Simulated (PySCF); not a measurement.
C3H4FNO: core ionisation energies

Compound: C3H4FNO.
Atom-mapped SMILES: `[CH2:1]=[C:2]([F:3])[C:4]([NH2:5])=[O:6]`

Method: delta-SCF UKS SCAN, pcX-2 on the ionised atom, pcseg-1 elsewhere, spin-free X2C (PySCF). Binding energies are ΔSCF values: E(core-ionised, relaxed orbitals) − E(ground state) at a fixed geometry, referred to the vacuum level.

What binding energy does each computed site have?

| atom(s) | bonded to | level | binding energy (eV) | above the level's lowest (eV) | count |
| --- | --- | --- | --- | --- | --- |
| F3 | C | F 1s | 693.56 | 0.00 | 1 |
| O6 | C (double bond) | O 1s | 537.22 | 0.00 | 1 |
| N5 | C and 2 H | N 1s | 406.30 | 0.00 | 1 |
| C4 | O (double bond), N and C | C 1s | 294.31 | +3.45 | 1 |
| C2 | F, C (double bond) and C | C 1s | 293.40 | +2.54 | 1 |
| C1 | C (double bond) and 2 H | C 1s | 290.86 | 0.00 | 1 |

Lowest listed C 1s: C1, bonded to C (double bond) and 2 H. Highest, 3.45 eV above it: C4, bonded to O (double bond), N and C. The widest gap between neighbouring values is 2.54 eV, between 290.86 and 293.40 eV. Summing the Pauling electronegativity differences to the bonded atoms, each weighted by its formal bond order, gives -0.70 for the lowest site and +2.27 for the highest; no listed site has a larger sum than the highest.

What is the C 1s shift of C2 against C4?

293.40 − 294.31 = -0.91 eV, or -88 kJ/mol.

Give the binding energy of C 1s of C1 in hartree and in kJ/mol.

290.86 eV = 10.6889 Eh = 28064 kJ/mol.

One conformer (not necessarily the lowest) at the PBE0-D3(BJ)/def2-SVP geometry, without solvent, vibrations or thermal averaging.

Time: 67 s wall. Hardware: an x86-64 server with one thread, no GPU, shared host.

Shape of the structure used: `[CH2:1]=[C:2]([F:3])[C:4]([NH2:5])=[O:6]`: C1–C2–C4–N5 179°, H–N5–C4–C2 180°, H–N5–C4–C2 0°.
